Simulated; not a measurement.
Input for the program: R-CCSD(T)/aug-cc-pVTZ on CH5N (SMILES CN).

Input:
```yaml
crystal:
  periodic: [false, false, false]
  atoms:
    - {symbol: C, position_ang: [0.47781076, 0.06920795, 3.80522916]}
    - {symbol: N, position_ang: [-0.90559120, -0.33814069, 3.56260675]}
    - {symbol: H, position_ang: [0.64764441, 1.04815618, 3.35455613]}
    - {symbol: H, position_ang: [1.15043878, -0.63287892, 3.31035496]}
    - {symbol: H, position_ang: [0.76661628, 0.12775940, 4.86320861]}
    - {symbol: H, position_ang: [-1.55356649, 0.30710517, 3.99773910]}
    - {symbol: H, position_ang: [-1.08717260, -1.25281805, 3.95748748]}
basis:
  gaussian:
    orbitals: aug-cc-pVTZ
magnetization: {spin_polarized: false}
correlation: {method: ccsd_t, electrons: outside_noble_gas}
scf: {lower_state_search: off}
```

The head of its log:

```
WARN dft: RAYON_NUM_THREADS=2 ignored (pool sized by the plan → 2); use --threads N
Functional definition: HF
these checks for a lower state are left out or cut short: stability, starts, cluster_reference, orbital_swaps, neighbouring_geometries, increment
integrals: 0.92 GiB planned
1152 factors; integrals over basis functions are off by at most 1.1e-3 eV
mean field: 0.52 GiB planned
mean field evaluation 1: about -2589.6031 eV, gradient 3.3e1 eV
mean field evaluation 2: about -2589.6035 eV, gradient 3.3e1 eV
mean field evaluation 4: about -2592.0083 eV, gradient 2.7e0 eV
mean field evaluation 8: about -2592.0335 eV, gradient 2.0e-4 eV
mean field -2592.03352036 eV, -95.2554749299 hartree, gradient 7.7e-7 eV, S^2 0.000000; 0 other end points of the search recorded, 0 dependent functions left out
2 core orbitals not correlated
reference -2592.03352036 eV, -95.2554749299 hartree; 7, 7 occupied and 198, 198 virtual orbitals, 1152 factors
```

What total energy does the run end on?

-95.7061 hartree (reference determinant -95.2555, T1 diagnostic 0.009).
